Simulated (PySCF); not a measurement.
# NaCl (SMILES [Na][Cl]): QCISD(T)/STO-6G

What is the energy change on altering one bond length of NaCl at QCISD(T)/STO-6G? 

The results are computed with PySCF 2.14.0.

12 further runs of the same task are left out: 12 set aside as unsound or not needed.

### Step 1. The molecule

NaCl has 2 atoms, charge 0, and is taken as a singlet. As SMILES, `[Na][Cl]`. The shape is that of a PBE0-D4/def2-TZVP optimisation.

Bond lengths: Na1–Cl2 2.358 Å.

### Step 2. A single-point energy at QCISD(T)/STO-6G

Contents of calc.py:

```python
from pyscf import gto, scf, cc

system = gto.Mole()
system.atom = '''
Na    -1.870073     0.574666    -0.976988
Cl     1.925820    -0.688238     0.984547
'''
system.basis = 'sto-6g'
system.verbose = 4
system.max_memory = 1860
system.unit = 'bohr'
system.build()

myscf = scf.RHF(system)
myscf.conv_tol = 1e-10
myscf.kernel()
if not myscf.converged:
    myscf = myscf.newton().run(myscf.mo_coeff, myscf.mo_occ)

mycc = cc.QCISD(myscf, frozen=6)
mycc.kernel()
e_t = mycc.qcisd_t()
e_tot = mycc.e_tot + e_t
print('E = %.10f Eh' % e_tot)
```

On the command line:

```sh
$ OMP_NUM_THREADS=1 python calc.py
```

The log of the run:

```text
PySCF version 2.14.0

[INPUT] num. atoms = 2
[INPUT] num. electrons = 28
[INPUT] charge = 0
[INPUT] spin (= nelec alpha-beta = 2S) = 0
[INPUT] symmetry False subgroup None
[INPUT] Mole.unit = bohr
[INPUT] Symbol           X                Y                Z      unit          X                Y                Z       unit  Magmom
[INPUT]  1 Na    -0.989600014357   0.304100151091  -0.516999784942 AA   -1.870073000000   0.574666000000  -0.976988000000 Bohr   0.0
[INPUT]  2 Cl     1.019100056334  -0.364199865289   0.520999835480 AA    1.925820000000  -0.688238000000   0.984547000000 Bohr   0.0

nuclear repulsion = 41.9707361051905
number of shells = 10
number of NR pGTOs = 108
number of NR cGTOs = 18
basis = sto-6g
ecp = {}

******** <class 'pyscf.scf.hf.RHF'> ********
method = RHF
initial guess = minao
damping factor = 0
level_shift factor = 0
DIIS = <class 'pyscf.scf.diis.CDIIS'>
diis_start_cycle = 1
diis_space = 8
diis_damp = 0
SCF conv_tol = 1e-10
SCF conv_tol_grad = None
SCF max_cycles = 50
direct_scf = True
direct_scf_tol = 1e-13
Set gradient conv threshold to 1e-05
Initial guess from minao.
init E= -618.635548008974
  HOMO = -0.551293566521497  LUMO = 0.248761141414776  gap/eV = 21.77060
cycle= 1 E= -619.295230635649  delta_E= -0.66  |g|= 0.16  |ddm|= 1.06
  HOMO = -0.176850885236299  LUMO = 0.372412054498887  gap/eV = 14.94621
cycle= 2 E= -619.307448088963  delta_E= -0.0122  |g|= 0.0393  |ddm|= 0.323
  HOMO = -0.196101398799786  LUMO = 0.390976984120647  gap/eV = 15.97522
cycle= 3 E= -619.308032875501  delta_E= -0.000585  |g|= 0.00815  |ddm|= 0.0604
  HOMO = -0.201776132142592  LUMO = 0.392078175917298  gap/eV = 16.15960
cycle= 4 E= -619.308072608399  delta_E= -3.97e-05  |g|= 0.00101  |ddm|= 0.0219
  HOMO = -0.202112400150106  LUMO = 0.392099389722006  gap/eV = 16.16933
cycle= 5 E= -619.308073378942  delta_E= -7.71e-07  |g|= 8.98e-05  |ddm|= 0.003
  HOMO = -0.202108483271167  LUMO = 0.392094148947377  gap/eV = 16.16908
cycle= 6 E= -619.30807338668  delta_E= -7.74e-09  |g|= 1.24e-05  |ddm|= 0.000339
  HOMO = -0.202114861476332  LUMO = 0.392096042425998  gap/eV = 16.16930
cycle= 7 E= -619.308073386769  delta_E= -8.88e-11  |g|= 1.05e-06  |ddm|= 3.3e-05
  HOMO = -0.202114495865507  LUMO = 0.39209592059653  gap/eV = 16.16929
Extra cycle  E= -619.308073386769  delta_E= -4.55e-13  |g|= 2.65e-07  |ddm|= 1.96e-06
converged SCF energy = -619.308073386769

******** <class 'pyscf.cc.qcisd.QCISD'> ********
QCISD nocc = 8, nmo = 12
frozen orbitals 6
max_cycle = 50
direct = 0
conv_tol = 1e-07
conv_tol_normt = 1e-05
diis_space = 6
diis_start_cycle = 0
diis_start_energy_diff = 1e+09
Init t2, MP2 energy = -619.349748796922  E_corr(MP2) -0.0416754101529646
Init E_corr(QCISD) = -0.0416754101529873
cycle = 1  E_corr(QCISD) = -0.0417771405521761  dE = -0.000101730399  norm(t1,t2) = 0.0181829
cycle = 2  E_corr(QCISD) = -0.0431750619009  dE = -0.00139792135  norm(t1,t2) = 0.00416031
cycle = 3  E_corr(QCISD) = -0.0433145218615433  dE = -0.000139459961  norm(t1,t2) = 0.00157383
cycle = 4  E_corr(QCISD) = -0.0433870542562977  dE = -7.25323948e-05  norm(t1,t2) = 0.000513107
cycle = 5  E_corr(QCISD) = -0.0433829954082108  dE = 4.05884809e-06  norm(t1,t2) = 0.000110372
cycle = 6  E_corr(QCISD) = -0.043377233840525  dE = 5.76156769e-06  norm(t1,t2) = 2.9473e-05
cycle = 7  E_corr(QCISD) = -0.043377232904673  dE = 9.35852042e-10  norm(t1,t2) = 3.16735e-06
QCISD converged
E(QCISD) = -619.3514506196738  E_corr = -0.04337723290467298
QCISD(T) correction = -0.00157207062615534
E = -619.3530226903 Eh
```

Run time: 0.93 s. Hardware: 1 thread of Arm Neoverse V1, shared host; peak memory 0.1 GiB.

### Step 3. The distorted shape, same level

Contents of input.py:

```python
from pyscf import gto, scf, cc

mol = gto.M(
    atom='Na -1.391349 0.437763 -0.724605; Cl 1.019100 -0.364200 0.521000',
    max_memory=1860,
    verbose=4,
    basis='sto-6g',
    spin=0,
)

mf = scf.RHF(mol)
mf.conv_tol = 1e-10
mf.kernel()
if not mf.converged:
    mf = mf.newton().run(mf.mo_coeff, mf.mo_occ)

mycc = cc.QCISD(mf, frozen=6)
mycc.kernel()
e_t = mycc.qcisd_t()
etot = mycc.e_tot + e_t
print('Final energy', etot)
```

On the command line:

```sh
$ OMP_NUM_THREADS=1 python input.py
```

The log of the run:

```text
PySCF version 2.14.0

[INPUT] num. atoms = 2
[INPUT] num. electrons = 28
[INPUT] charge = 0
[INPUT] spin (= nelec alpha-beta = 2S) = 0
[INPUT] symmetry False subgroup None
[INPUT] Mole.unit = angstrom
[INPUT] Symbol           X                Y                Z      unit          X                Y                Z       unit  Magmom
[INPUT]  1 Na    -1.391349000000   0.437763000000  -0.724605000000 AA   -2.629268553687   0.827252177468  -1.369304998490 Bohr   0.0
[INPUT]  2 Cl     1.019100000000  -0.364200000000   0.521000000000 AA    1.925819893544  -0.688238254567   0.984547310898 Bohr   0.0

nuclear repulsion = 34.9754793937962
number of shells = 10
number of NR pGTOs = 108
number of NR cGTOs = 18
basis = sto-6g
ecp = {}

******** <class 'pyscf.scf.hf.RHF'> ********
method = RHF
initial guess = minao
damping factor = 0
level_shift factor = 0
DIIS = <class 'pyscf.scf.diis.CDIIS'>
diis_start_cycle = 1
diis_space = 8
diis_damp = 0
SCF conv_tol = 1e-10
SCF conv_tol_grad = None
SCF max_cycles = 50
direct_scf = True
direct_scf_tol = 1e-13
Set gradient conv threshold to 1e-05
Initial guess from minao.
init E= -618.531365642739
  HOMO = -0.534456034326925  LUMO = 0.218148580124356  gap/eV = 20.47941
cycle= 1 E= -619.253815738242  delta_E= -0.722  |g|= 0.134  |ddm|= 1.05
  HOMO = -0.134532933983654  LUMO = 0.323153262161809  gap/eV = 12.45428
cycle= 2 E= -619.262716285618  delta_E= -0.0089  |g|= 0.0354  |ddm|= 0.272
  HOMO = -0.147534892682366  LUMO = 0.337779898582148  gap/eV = 13.20609
cycle= 3 E= -619.26332328772  delta_E= -0.000607  |g|= 0.00857  |ddm|= 0.0645
  HOMO = -0.15405253168545  LUMO = 0.339835093925504  gap/eV = 13.43937
cycle= 4 E= -619.263391991571  delta_E= -6.87e-05  |g|= 0.000831  |ddm|= 0.0328
  HOMO = -0.154588659889004  LUMO = 0.339913379490417  gap/eV = 13.45609
cycle= 5 E= -619.263392622069  delta_E= -6.3e-07  |g|= 8.58e-05  |ddm|= 0.00299
  HOMO = -0.154566900276191  LUMO = 0.33990603449359  gap/eV = 13.45529
cycle= 6 E= -619.26339263087  delta_E= -8.8e-09  |g|= 9.19e-06  |ddm|= 0.000413
  HOMO = -0.154573295980734  LUMO = 0.339907744820403  gap/eV = 13.45551
cycle= 7 E= -619.263392630915  delta_E= -4.5e-11  |g|= 1.08e-06  |ddm|= 2.33e-05
  HOMO = -0.154572661600219  LUMO = 0.339907561900075  gap/eV = 13.45549
Extra cycle  E= -619.263392630916  delta_E= -1.25e-12  |g|= 3.03e-07  |ddm|= 2.45e-06
converged SCF energy = -619.263392630916

******** <class 'pyscf.cc.qcisd.QCISD'> ********
QCISD nocc = 8, nmo = 12
frozen orbitals 6
max_cycle = 50
direct = 0
conv_tol = 1e-07
conv_tol_normt = 1e-05
diis_space = 6
diis_start_cycle = 0
diis_start_energy_diff = 1e+09
Init t2, MP2 energy = -619.303136373656  E_corr(MP2) -0.0397437427399236
Init E_corr(QCISD) = -0.0397437427399636
cycle = 1  E_corr(QCISD) = -0.039729591491226  dE = 1.41512487e-05  norm(t1,t2) = 0.0178437
cycle = 2  E_corr(QCISD) = -0.0410638316500532  dE = -0.00133424016  norm(t1,t2) = 0.00401011
cycle = 3  E_corr(QCISD) = -0.0411524542049713  dE = -8.86225549e-05  norm(t1,t2) = 0.00161953
cycle = 4  E_corr(QCISD) = -0.0412345558800889  dE = -8.21016751e-05  norm(t1,t2) = 0.000734383
cycle = 5  E_corr(QCISD) = -0.0412377203165639  dE = -3.16443647e-06  norm(t1,t2) = 0.000164913
cycle = 6  E_corr(QCISD) = -0.0412297416841603  dE = 7.9786324e-06  norm(t1,t2) = 4.85554e-05
cycle = 7  E_corr(QCISD) = -0.0412290046043885  dE = 7.37079772e-07  norm(t1,t2) = 7.90099e-06
cycle = 8  E_corr(QCISD) = -0.0412290231382263  dE = -1.85338378e-08  norm(t1,t2) = 1.14911e-06
QCISD converged
E(QCISD) = -619.3046216540544  E_corr = -0.04122902313822626
QCISD(T) correction = -0.0014906170187331
Final energy -619.3061122710731
```

Run time: 0.99 s. Hardware: 1 thread of Arm Neoverse V1, shared host; peak memory 0.1 GiB.

### Step 4. What came out

At QCISD(T)/STO-6G, 6 core orbitals frozen:

| quantity | value |
| --- | --- |
| first shape: total energy | -619.35302 Eh |
| first shape: dipole moment (Hartree–Fock density) | 9.87 D |
| first shape: HOMO energy (Hartree–Fock orbitals) | -5.50 eV |
| first shape: LUMO energy (Hartree–Fock orbitals) | 10.67 eV |
| first shape: HOMO–LUMO gap (Hartree–Fock orbitals) | 16.17 eV |
| first shape: correlation energy (6 core orbitals frozen) | -44.9 mEh |
| first shape: (T) correction | -1.57 mEh |
| first shape: T1 diagnostic | 0.005 |
| distorted shape: total energy | -619.30611 Eh |
| distorted shape: dipole moment (Hartree–Fock density) | 12.52 D |
| distorted shape: HOMO energy (Hartree–Fock orbitals) | -4.21 eV |
| distorted shape: LUMO energy (Hartree–Fock orbitals) | 9.25 eV |
| distorted shape: HOMO–LUMO gap (Hartree–Fock orbitals) | 13.46 eV |
| distorted shape: correlation energy (6 core orbitals frozen) | -42.7 mEh |
| distorted shape: (T) correction | -1.49 mEh |
| distorted shape: T1 diagnostic | 0.005 |
| energy change with the Na1–Cl2 bond stretched from 2.358 to 2.829 Å | 1.276 eV |

What this shows: With the Na1–Cl2 bond stretched from 2.358 to 2.829 Å the energy rises by 1.28 eV (123 kJ/mol). The first shape isn't relaxed at this level, so the change isn't measured from a minimum. The minimal basis adds a large error of its own. The triples (first shape) make up 3.5 % of the correlation energy. The triples (distorted shape) make up 3.5 % of the correlation energy.
